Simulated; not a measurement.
The input, for the program:

```yaml
crystal:
  periodic: [false, false, false]
  atoms:
    - {symbol: Sn, position_ang: [0.000000, 0.000000, 0.000000]}
    - {symbol: H, position_ang: [1.912191, 1.919372, 1.914073]}
    - {symbol: H, position_ang: [-1.917671, -1.911624, 1.916343]}
    - {symbol: H, position_ang: [-1.912754, 1.911050, -1.921823]}
    - {symbol: H, position_ang: [1.918234, -1.918798, -1.908595]}
basis:
  gaussian: {orbitals: def2-SVP}
magnetization: {spin_polarized: false}
correlation: {method: bccd, electrons: outside_noble_gas, diis_vectors: 12}
scf: {lower_state_search: off}
output: {forces: true}
```

```sh
$ dft run in.yaml --threads 1 --pin off --events-out ev --progress --plain --max-ram 2393MiB
```

Problem. One thing in this input was set wrong on purpose, beside settings that are merely unusual. What is the gravest fault, and what does the program do?

Solution. Coordinates in the wrong unit (values in bohr typed as Å, so distances are 1.89 times too long). How the run ends: converged.
```
these checks for a lower state are left out or cut short: starts, cluster_reference, orbital_swaps, neighbouring_geometries, increment
554 factors; integrals over basis functions are off by at most 1.2e-4 eV
mean field evaluation 1: about -5850.5227 eV, gradient 1.2e1 eV
mean field evaluation 2: about -5850.5237 eV, gradient 1.2e1 eV
mean field evaluation 4: about -5851.9898 eV, gradient 1.0e0 eV
mean field evaluation 8: about -5852.0046 eV, gradient 1.3e-4 eV
mean field -5852.00462231 eV, -215.0572032387 hartree, gradient 9.4e-6 eV, S^2 0.000000; 0 other end points of the search recorded, 0 dependent functions left out; unrestricted orbitals would lower it
9 core orbitals not correlated: weight in the atoms' cores, before any rotation towards them, 1.000 or more for the frozen orbitals, at most 0.000 for the correlated occupied ones
reference -5852.00462231 eV, -215.0572032387 hartree; 4, 4 occupied and 33, 33 virtual orbitals, 554 factors
second order -5.73629124 eV of doubles, -0.00000000 eV of singles
cycle   1  -6.13350651 eV  change    -1.7e0 eV  update   2.4e-1
cycle   2  -6.91837184 eV  change   -7.8e-1 eV  update   1.4e-1
cycle   3  -7.28446375 eV  change   -3.7e-1 eV  update   7.9e-2
cycle   4  -7.72937751 eV  change   -4.4e-1 eV  update   4.8e-2
cycle   5  -7.74149322 eV  change   -1.2e-2 eV  update   1.0e-2
cycle   6  -7.76101092 eV  change   -2.0e-2 eV  update   3.1e-3
cycle   7  -7.76425408 eV  change   -3.2e-3 eV  update   9.7e-4
cycle   8  -7.76213363 eV  change    2.1e-3 eV  update   3.2e-4
cycle   9  -7.76173940 eV  change    3.9e-4 eV  update   1.4e-4
cycle  10  -7.76237540 eV  change   -6.4e-4 eV  update   6.7e-5
cycle  11  -7.76227826 eV  change    9.7e-5 eV  update   3.0e-5
cycle  12  -7.76228656 eV  change   -8.3e-6 eV  update   1.3e-5
cycle  13  -7.76230706 eV  change   -2.0e-5 eV  update   9.4e-6
cycle  14  -7.76231491 eV  change   -7.9e-6 eV  update   5.1e-6
cycle  15  -7.76230831 eV  change    6.6e-6 eV  update   1.9e-6
cycle  16  -7.76230934 eV  change   -1.0e-6 eV  update   9.0e-7
cycle  17  -7.76230366 eV  change    5.7e-6 eV  update   1.0e-6
cycle  18  -7.76230199 eV  change    1.7e-6 eV  update   6.3e-7
WARN: these amplitudes may be one of several solutions (largest doubles amplitude 0.29, level shift 2.32 eV)
the calculation of the forces begins
Total energy: -5859.76692430 eV, -215.3424625755 hartree
Atom 0 at     0.000000     0.000000     0.000000 Å, force     0.000000     0.000000    -0.000002 eV/Å
Atom 1 at     1.912191     1.919372     1.914073 Å, force    -0.562601    -0.564713    -0.563152 eV/Å
Atom 2 at    -1.917671    -1.911624     1.916343 Å, force     0.564213     0.562434    -0.563820 eV/Å
Atom 3 at    -1.912754     1.911050    -1.921823 Å, force     0.562767    -0.562265     0.565433 eV/Å
Atom 4 at     1.918234    -1.918798    -1.908595 Å, force    -0.564379     0.564545     0.561541 eV/Å
Dipole moment:    -0.000000    -0.000000     0.000002 e Å
Checks for a lower state left out: starts, cluster_reference, orbital_swaps, neighbouring_geometries, increment
```

The BCCD/def2-SVP run behind this (5 atoms in its input) needed 1.8 s (wall time) on one thread of Arm Neoverse V1. The host was shared, so the time is rough. The program was a development build.
